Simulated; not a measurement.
Input (RPA@PBE/cc-pV(Q+d)Z):
A basis named .json is the Basis Set Exchange file of that set.

Input:
```yaml
crystal:
  periodic: [false, false, false]
  atoms:
    - {symbol: C, position_ang: [-0.01183665, 0.99144419, 0.16305088]}
    - {symbol: C, position_ang: [1.48020722, 0.71088388, 0.05518583]}
    - {symbol: Cl, position_ang: [-0.83320109, -0.80067899, -0.03691672]}
    - {symbol: H, position_ang: [-0.32290259, 1.38674071, -0.81937582]}
    - {symbol: H, position_ang: [1.98476567, 1.68889719, 0.00569105]}
    - {symbol: H, position_ang: [1.86225212, 0.20273138, 0.94920951]}
    - {symbol: H, position_ang: [1.83008002, 0.11920500, -0.81736090]}
basis:
  gaussian:
    orbitals: cc-pV_Q+d_Z.json
hamiltonian:
  xc: pbe
total_charge: -1
magnetization: {spin_polarized: false}
correlation: {method: rpa, electrons: outside_noble_gas}
```

End of the output:

```
integrals: 0.97 GiB planned
1721 factors; integrals over basis functions are off by at most 1.2e-3 eV
mean field: 2.10 GiB planned
mean field evaluation 1: about -14647.2716 eV, gradient 5.2e1 eV
mean field evaluation 2: about -14647.2708 eV, gradient 5.2e1 eV
mean field evaluation 4: about -14653.1419 eV, gradient 2.1e1 eV
mean field evaluation 8: about -14654.2396 eV, gradient 7.0e-1 eV
mean field evaluation 16: about -14654.2407 eV, gradient 1.8e-4 eV
mean field -14654.24070609 eV, -538.5334129477 hartree, gradient 3.5e-6 eV, S^2 0.000000; 0 other end points of the search recorded, 0 dependent functions left out
7 core orbitals not correlated
reference -14626.53051942 eV, -537.5150823703 hartree; 10, 10 occupied and 277, 277 virtual orbitals, 1721 factors
Total energy: -14654.03581310 eV, -538.5258832693 hartree
```

It need not be the lowest isomer of its formula. Whether it binds its extra electron was not tested at this geometry.
